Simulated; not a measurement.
## MgAs, doublet: the ladder up to full CI

Geometry: a point of a stretch scan, not a stationary point.

```yaml
atoms:
  - { symbol: As, position_ang: [0.0000, 0.0000, 0.0000] }
  - { symbol: Mg, position_ang: [0.0000, 0.0000, 6.9220] }
```

Basis cc-pVDZ. Correlated methods freeze the noble-gas cores and the filled d shells of p-block atoms, which leaves 7 electrons in 26 orbitals. R marks a restricted (for open shells ROHF) determinant. Active spaces: pair = (3e, 3o) about the gap; valence = (7e, 8o) chosen from the atoms' valence shells. No spin–orbit coupling is included, and no scalar relativity. The metal's outer-core shells are frozen, which leaves out core–valence correlation.

Full CI is exact within this basis and frozen core; it isn't the basis-set limit.

For open shells CISD is restricted-active-space CI with the open shells as a complete middle space.

The determinant has the irrep B1, whose lowest full-CI state lies within 3 meV of the A2 state that serves as the reference; occupations given are those of the former.

- UHF ⟨S²⟩: 1.777
- T1 diagnostic (RCCSD): 0.0150
- largest doubles amplitude (RCCSD): 0.450

From what is known of these methods and the diagnostics, rank them by the size of their error in total energy against full CI in cc-pVDZ, smallest first (an estimate: the text doesn't fix the numbers).
A. CASSCF (pair space)
B. CISD
C. RCCSDT
D. MRCISD+Q (pair space)
E. MRCISD+Q (valence space)

C (0.11 mEh), E (1.43 mEh), D (2.45 mEh), B (22.25 mEh), A (108.90 mEh).

All errors are against full CI in cc-pVDZ. Below it: RCCSDT, MRCISD+Q (valence space), MRCISD+Q (pair space). With a doubles amplitude of 0.45 one determinant is a poor start, and the places of the levels built on it change with the geometry. Within each family the higher level lies nearer, as is usual though not guaranteed.

The program itself flagged as in doubt: RCCSDT.

The full-CI state has the irrep A2 of C2v, in the program's axes (one component, if the state is degenerate).

Its occupations show that no single determinant describes this state well.

Natural occupations of full CI about the gap: 1.952 1.860 1.005 0.991 0.977 0.045 0.045 0.045 0.018 0.011; effectively unpaired electrons, Σ n²(2−n)², 3.10.

Timing: 23 timed runs behind this (inputs of 2 atoms) needed 3 s to 3.9 min of wall time each (median 19 s), on one thread of Arm Neoverse V2. Launch command: `dft run in.yaml --threads 1 --pin off --events-out ev --progress --plain --max-ram 2393MiB`. The hosts were shared with other jobs. The program was a development build.
